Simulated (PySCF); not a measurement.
# CF (SMILES [C]F): U-wB97M-V/cc-pVTZ

What is the vertical doublet–quartet gap of CF at U-wB97M-V/cc-pVTZ? The job is set up through a Python script.

The results are computed with PySCF 2.14.0.

4 further runs of the same task are left out: 4 set aside as unsound or not needed. Runs told in other sessions of the task aren't counted.

### 1 The molecule

The species is CF (2 atoms), meant as a doublet with charge 0. As SMILES, `[C]F`. Geometry: relaxed at GFN2-xTB.

Bond lengths: C1–F2 1.274 Å.

### 2 The energy at U-wB97M-V/cc-pVTZ

The input, run.py:

```python
# CF
from pyscf import gto, dft

mol = gto.Mole()
mol.atom = 'C 0.000000 0.000000 0.000000; F 0.000000 0.000000 1.274400'
mol.verbose = 3
mol.basis = 'cc-pvtz'
mol.max_memory = 1860
mol.spin = 1
mol.build()

calc0 = dft.UKS(mol, xc='wb97m-v')
calc0.nlcgrids.level = 1
calc0.grids.level = 5
calc0.conv_tol = 1e-10
calc0.kernel()
if not calc0.converged:
    calc0 = calc0.newton().run(calc0.mo_coeff, calc0.mo_occ)

etot = calc0.e_tot
print('Final energy', etot)
```

Started as:

```
$ OMP_NUM_THREADS=1 python run.py
```

Output:

```text
WARN: HOMO -0.0542083564205534 >= LUMO -0.0542083564205482

converged SCF energy = -137.798412432895  <S^2> = 0.75202674  2S+1 = 2.0020257
Final energy -137.79841243289513
```

Wall time 19 s (1 thread of Arm Neoverse V1, shared host); peak memory 0.33 GiB.

### 3 The quartet at the same level

The input, job.py:

```python
from pyscf import gto, dft

system = gto.M(
    atom=[
    ('C', (0.000000, 0.000000, 0.000000)),
    ('F', (0.000000, 0.000000, 1.274400)),
],
    basis='cc-pvtz',
    verbose=3,
    max_memory=1860,
    spin=3,
)

calc0 = dft.UKS(system)
calc0.xc = 'wb97m-v'
calc0.conv_tol = 1e-10
calc0.grids.level = 5
calc0.nlcgrids.level = 1
calc0.kernel()
if not calc0.converged:
    calc0 = calc0.newton().run(calc0.mo_coeff, calc0.mo_occ)

e_tot = calc0.e_tot
print('E(%s) = %.9f' % ('WB97M-V', e_tot))
```

Started as:

```
$ OMP_NUM_THREADS=1 python job.py
```

Output:

```text
WARN: HOMO -0.0542083564205267 >= LUMO -0.401629602260638

converged SCF energy = -137.655947492601  <S^2> = 3.7524107  2S+1 = 4.0012052
E(WB97M-V) = -137.655947493
```

It took 17 s on 1 thread of Arm Neoverse V1, shared host; peak memory 0.33 GiB.

### 4 Results

Level: U-wB97M-V/cc-pVTZ.

| quantity | value |
| --- | --- |
| doublet: total energy | -137.79841 Eh |
| doublet: dipole moment | 0.77 D |
| doublet: HOMO energy (highest over α and β) | -8.26 eV |
| doublet: LUMO energy (lowest over α and β) | -0.20 eV |
| doublet: ⟨S²⟩ | 0.752 |
| quartet: total energy | -137.65595 Eh |
| quartet: dipole moment | 0.44 D |
| quartet: HOMO energy (highest over α and β) | -8.93 eV |
| quartet: LUMO energy (lowest over α and β) | -3.12 eV |
| quartet: ⟨S²⟩ | 3.752 |
| vertical energy of the quartet above the doublet | 3.877 eV |

What this shows: At this shape the quartet lies 3.88 eV (89 kcal/mol) above the doublet.
